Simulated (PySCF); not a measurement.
1,2,2-trimethylaziridine, C5H11N.
Structure used (PBE0-D3(BJ)/def2-SVP), in Å, numbered top down from 1:
```
atom  x, y, z in Å
C1     1.7034    0.6792   -1.0822
N2     0.6839   -0.2861   -0.7665
C3     0.7175   -0.9599    0.5073
C4    -0.3723    0.0064    0.1874
C5    -1.7306   -0.5123   -0.2192
C6    -0.4088    1.3338    0.9100
H7     2.5391    0.1674   -1.5844
H8     1.3035    1.4263   -1.7851
H9     2.1219    1.2198   -0.2093
H10    0.5326   -2.0410    0.4998
H11    1.4666   -0.6335    1.2428
H12   -2.3619   -0.7072    0.6624
H13   -2.2515    0.2238   -0.8529
H14   -1.6274   -1.4415   -0.7958
H15    0.5775    1.6460    1.2780
H16   -1.0822    1.2731    1.7785
H17   -0.7949    2.1264    0.2482
```

Theory: core-valence-separated Tamm–Dancoff BHandHLYP/aug-pcX-1 (pcseg-1 on H) in PySCF, non-relativistic, gas phase, PBE0-D3(BJ)/def2-SVP geometry. No empirical shift is added; at this level the pattern usually sits a few eV under experiment.

The lowest roots of each edge with f over 0.003 (five at most, numbered afresh; weaker and dark ones are left out), with transition dipoles (au) in the frame of the coordinates:

| root | edge | E (eV) | f | μx | μy | μz |
| --- | --- | --- | --- | --- | --- | --- |
| 1 | C | 285.30 | 0.0109 | -0.0390 | -0.0065 | -0.0010 |
| 2 | C | 285.43 | 0.0086 | -0.0076 | 0.0290 | 0.0180 |
| 3 | C | 286.03 | 0.0287 | 0.0015 | 0.0336 | -0.0544 |
| 4 | C | 286.09 | 0.0107 | -0.0289 | -0.0248 | 0.0089 |
| 5 | C | 286.11 | 0.0297 | 0.0625 | -0.0017 | 0.0178 |
| 6 | N | 400.49 | 0.0382 | -0.0397 | 0.0428 | -0.0221 |
| 7 | N | 400.83 | 0.0046 | 0.0132 | 0.0135 | 0.0104 |
| 8 | N | 401.30 | 0.0032 | 0.0132 | 0.0119 | -0.0040 |
| 9 | N | 401.81 | 0.0163 | -0.0236 | 0.0230 | 0.0239 |
| 10 | N | 402.09 | 0.0073 | -0.0097 | -0.0094 | 0.0237 |

Question: Molecules are fixed in this frame and the field points along y. What effective strengths 3 f cos²θ do the roots have (θ between field and μ)?

Answer: root 1 (C5): 0.001, root 2 (C6): 0.018, root 3 (C5): 0.024, root 4 (C1): 0.013, root 5 (C6): 0.000, root 6 (N2): 0.054, root 7 (N2): 0.005, root 8 (N2): 0.004, root 9 (N2): 0.016, root 10 (N2): 0.003. Root 6 is the strongest. Averaged over all orientations cos²θ is 1/3, which gives f back.

The PySCF run behind this (17 atoms in its input) took 69 s (wall time) on one thread (processor not recorded).
